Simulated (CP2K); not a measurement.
# C3H5ClO (SMILES CC1OC1Cl): MNDOD

What is the energy difference between two shapes of C3H5ClO at MNDOD? 

The results are computed with CP2K 2026.2.

2 further runs of the same task are left out: 1 that didn't finish, 1 set aside as unsound or not needed.

### 1 The molecule

The species is C3H5ClO (10 atoms), meant as a singlet with charge 0. As SMILES, `CC1OC1Cl`. The coordinates come from a GFN2-xTB relaxation.

Bond lengths: C1–C2 1.505 Å, C2–O3 1.410 Å, C2–C4 1.464 Å, O3–C4 1.374 Å, C4–Cl5 1.759 Å, C1–H6 1.087 Å, C1–H7 1.087 Å, C1–H8 1.087 Å, C2–H9 1.087 Å, C4–H10 1.084 Å. Some angles: C1–C2–O3 118.2°, C1–C2–C4 121.8°, O3–C2–C4 57.1°, C2–O3–C4 63.4°, C2–C4–O3 59.5°, C2–C4–Cl5 119.7°, O3–C4–Cl5 117.3°, C1–C2–H9 115.8°, O3–C2–H9 113.9°, C4–C2–H9 116.8°.

### 2 Energy and forces at MNDOD

run.inp

```
&global
   project_name run
   run_type ENERGY_FORCE
   print_level MEDIUM
&end global

&force_eval
   method QS
   &dft
      charge 0
      multiplicity 1
      &qs
         method MNDOD
         eps_default 1.0E-10
         &se
            &coulomb
               cutoff [angstrom] 50
               rc_range [angstrom] 0
            &end coulomb
            &exchange
               cutoff [angstrom] 50
               rc_range [angstrom] 0
            &end exchange
         &end se
      &end qs
      &poisson
         periodic NONE
         poisson_solver ANALYTIC
      &end poisson
      &scf
         scf_guess ATOMIC
         eps_scf 1.0E-07
         max_scf 80
         &diagonalization
            algorithm STANDARD
         &end diagonalization
         &mixing
            method DIRECT_P_MIXING
            alpha 0.4
         &end mixing
      &end scf
      &print
         &moments
            periodic F
            reference COM
            max_moment 1
         &end moments
         &mo ON
            energies T
            occupation_numbers T
            ndigits 6
            &each
               qs_scf 0
            &end each
            add_last NUMERIC
         &end mo
         &hirshfeld OFF
         &end hirshfeld
      &end print
   &end dft
   &subsys
      &cell
         abc [angstrom] 15.2 14.9 16.6
         periodic NONE
      &end cell
      &coord
         C      7.033600     7.395280     9.794365
         C      7.781410     7.952540     8.613365
         O      9.188680     7.862800     8.613695
         C      8.523630     7.088580     7.693665
         Cl     8.671460     7.542330     6.001145
         H      7.014600     8.126750    10.598855
         H      7.517800     6.492410    10.156935
         H      6.011320     7.164500     9.504785
         H      7.399190     8.886310     8.208425
         H      8.569110     6.013690     7.822915
      &end coord
   &end subsys
   &print
      &forces ON
      &end forces
   &end print
&end force_eval
```

On the command line:

```
OMP_NUM_THREADS=1 cp2k.psmp run.inp > run.out
```

The program printed:

```text
CP2K| version string:                                       CP2K version 2026.2
[...]
 GLOBAL| Method name                                                        CP2K
[...]
 GLOBAL| Run type                                                   ENERGY_FORCE
[...]
                             - Atoms:                                         10
[...]
                             - Spherical basis functions:                     30
[...]
 Number of electrons:                                                         30
[...]
     1 P_Mix/Diag. 0.40E+00    0.0     0.78442869       -30.7747755414 -3.08E+01
[...]
    22 DIIS/Diag.  0.50E-07    0.0     0.00000007       -38.2392346095  4.97E-14
  *** SCF run converged in    22 steps ***
  Core-core repulsion energy [eV]:                           2277.97864978464668
  Core Hamiltonian energy [eV]:                             -1666.25592002754615
  Two-electron integral energy [eV]:                        -3304.53044219398089
  Electronic energy [eV]:                                   -3318.52114112453637
  Total energy [eV]:                                        -1040.54249133988992
  Atomic reference energy [eV]:                              1039.56831643144073
  Heat of formation [kcal/mol]:                               -22.46500885282515
[...]
 SE_DIPOLE| Moment [Debye]          1.89862860       0.84493383      -1.11053802
 SE_DIPOLE| Derivative [a.u.]       0.00000000       0.00000000       0.00000000
 ENERGY| Total FORCE_EVAL ( QS ) energy [hartree]            -38.239234609495341
 FORCES| Atomic forces [hartree/bohr]
 FORCES|   Atom     x               y               z               |f|
 FORCES|      1  2.02824843E-03  7.28389518E-03 -6.00445677E-04   7.58481745E-03
 FORCES|      2 -3.64396626E-02  2.26868643E-02  2.13088598E-02   4.79229624E-02
 FORCES|      3  4.92580699E-02  2.62383304E-02  2.45695505E-02   6.09792608E-02
 FORCES|      4  3.05665260E-03 -4.32053607E-02 -5.46386151E-02   6.97239168E-02
 FORCES|      5  4.77392736E-03  8.73527595E-04 -8.51095633E-03   9.79743898E-03
 FORCES|      6 -1.97738025E-03  1.07295973E-02  1.44879011E-02   1.81365259E-02
 FORCES|      7  3.58040766E-03 -1.64815870E-02  1.04491629E-02   1.98405402E-02
 FORCES|      8 -1.65091427E-02 -4.19415412E-03 -3.66510936E-03   1.74234253E-02
 FORCES|      9 -1.17402753E-02  1.88066544E-02  1.03475924E-03   2.21944822E-02
 FORCES|     10  3.96915484E-03 -2.27377673E-02 -4.43510706E-03   2.35038385E-02
 FORCES| Sum    -1.21430643E-15 -7.21644966E-16  8.74300632E-16
 FORCES| Total atomic force                                       1.66123844E-15
[...]
```

It took 0.46 s on 1 thread of Arm Neoverse N1, shared host; peak memory 0.13 GiB.

### 3 The distorted shape

run.inp

```
&FORCE_EVAL
   METHOD QUICKSTEP
   &DFT
      &QS
         METHOD MNDOD
         EPS_DEFAULT 1.0E-10
         &SE
            &COULOMB
               CUTOFF [angstrom] 50
               RC_RANGE [angstrom] 0
            &END COULOMB
            &EXCHANGE
               CUTOFF [angstrom] 50
               RC_RANGE [angstrom] 0
            &END EXCHANGE
         &END SE
      &END QS
      &POISSON
         PERIODIC NONE
         POISSON_SOLVER ANALYTIC
      &END POISSON
      ! SCF settings
      &SCF
         SCF_GUESS ATOMIC
         EPS_SCF 1.0E-07
         MAX_SCF 80
         &DIAGONALIZATION
            ALGORITHM STANDARD
         &END DIAGONALIZATION
         &MIXING
            METHOD DIRECT_P_MIXING
            ALPHA 0.4
         &END MIXING
      &END SCF
      &PRINT
         &MOMENTS
            PERIODIC F
            REFERENCE COM
            MAX_MOMENT 1
         &END MOMENTS
         &MO ON
            ENERGIES T
            OCCUPATION_NUMBERS T
            NDIGITS 6
            &EACH
               QS_SCF 0
            &END EACH
            ADD_LAST NUMERIC
         &END MO
         &HIRSHFELD OFF
         &END HIRSHFELD
      &END PRINT
   &END DFT
   &SUBSYS
      &CELL
         ABC 15.3 14.8 16.6
         PERIODIC NONE
      &END CELL
      &COORD
         C      7.059240     7.307940     9.829308
         C      7.850294     7.897580     8.623633
         O      9.298680     7.840112     8.624229
         C      8.616997     7.060048     7.652969
         Cl     8.684615     7.502868     5.999037
         H      7.028604     8.092751    10.600963
         H      7.478674     6.395494    10.003034
         H      6.001320     7.187781     9.522659
         H      7.448144     8.802249     8.207511
         H      8.530279     5.997752     7.817860
      &END COORD
   &END SUBSYS
   ! extra output
   &PRINT
      &FORCES ON
      &END FORCES
   &END PRINT
&END FORCE_EVAL

&GLOBAL
   PROJECT run
   RUN_TYPE ENERGY_FORCE
   PRINT_LEVEL MEDIUM
&END GLOBAL
```

On the command line:

```
OMP_NUM_THREADS=1 cp2k.psmp -i run.inp -o run.out
```

The program printed:

```text
CP2K| version string:                                       CP2K version 2026.2
[...]
 GLOBAL| Method name                                                        CP2K
[...]
 GLOBAL| Run type                                                   ENERGY_FORCE
[...]
                             - Atoms:                                         10
[...]
                             - Spherical basis functions:                     30
[...]
 Number of electrons:                                                         30
[...]
     1 P_Mix/Diag. 0.40E+00    0.0     0.80001662       -30.8369575540 -3.08E+01
[...]
    23 DIIS/Diag.  0.27E-07    0.0     0.00000003       -38.2264230293  0.00E+00
  *** SCF run converged in    23 steps ***
  Core-core repulsion energy [eV]:                           2258.42141481774934
  Core Hamiltonian energy [eV]:                             -1663.53024515542734
  Two-electron integral energy [eV]:                        -3270.17008035139588
  Electronic energy [eV]:                                   -3298.61528533112551
  Total energy [eV]:                                        -1040.19387051337571
  Atomic reference energy [eV]:                              1039.56831643144073
  Heat of formation [kcal/mol]:                               -14.42562097084102
[...]
 SE_DIPOLE| Moment [Debye]          1.96197499       0.89727586      -0.87155500
 SE_DIPOLE| Derivative [a.u.]       0.00000000       0.00000000       0.00000000
 ENERGY| Total FORCE_EVAL ( QS ) energy [hartree]            -38.226423029299632
 FORCES| Atomic forces [hartree/bohr]
 FORCES|   Atom     x               y               z               |f|
 FORCES|      1 -1.60308057E-02  7.98591832E-02 -5.26076992E-02   9.69641474E-02
 FORCES|      2  1.23537673E-03 -2.61600904E-03  2.65886137E-02   2.67455424E-02
 FORCES|      3 -1.86288209E-02 -3.43188652E-03 -9.23317941E-03   2.10727885E-02
 FORCES|      4 -4.98126762E-03 -6.06590485E-03  2.32906687E-02   2.45777028E-02
 FORCES|      5  1.04030201E-02  8.31320781E-03 -3.06902963E-02   3.34548432E-02
 FORCES|      6  6.73035366E-03 -7.05671424E-03  1.35056744E-02   1.66582747E-02
 FORCES|      7  2.42999356E-02 -6.42161389E-02  3.48981948E-02   7.70200193E-02
 FORCES|      8 -3.32271232E-03 -3.61632764E-03 -2.15381957E-03   5.36257228E-03
 FORCES|      9 -1.33427143E-02  2.76444076E-02  1.26333659E-03   3.07219354E-02
 FORCES|     10  1.36376348E-02 -2.88138174E-02 -4.86149373E-03   3.22467871E-02
 FORCES| Sum     2.31412112E-15  2.77555756E-17 -2.77555756E-16
 FORCES| Total atomic force                                       2.33087196E-15
[...]
```

It took 0.46 s on 1 thread of Arm Neoverse N1, shared host; peak memory 0.13 GiB.

### 4 What came out

Level: MNDOD.

| quantity | value |
| --- | --- |
| first shape: total energy | -38.23923 Eh |
| first shape: dipole moment | 2.36 D |
| first shape: HOMO energy | -10.89 eV |
| first shape: heat of formation at this unrelaxed shape | -22.5 kcal/mol |
| first shape: largest force on an atom | 3.585 eV/Å |
| distorted shape: total energy | -38.22642 Eh |
| distorted shape: dipole moment | 2.33 D |
| distorted shape: HOMO energy | -10.76 eV |
| distorted shape: heat of formation at this unrelaxed shape | -14.4 kcal/mol |
| distorted shape: largest force on an atom | 4.986 eV/Å |
| energy change with the atoms displaced | 0.349 eV |

**Reading.** With the atoms displaced the energy rises by 0.35 eV (33.6 kJ/mol). The first shape isn't relaxed at this level, so the change isn't measured from a minimum. The largest force (first shape) is 3.59 eV/Å: the shape isn't a stationary point for this species at this level.
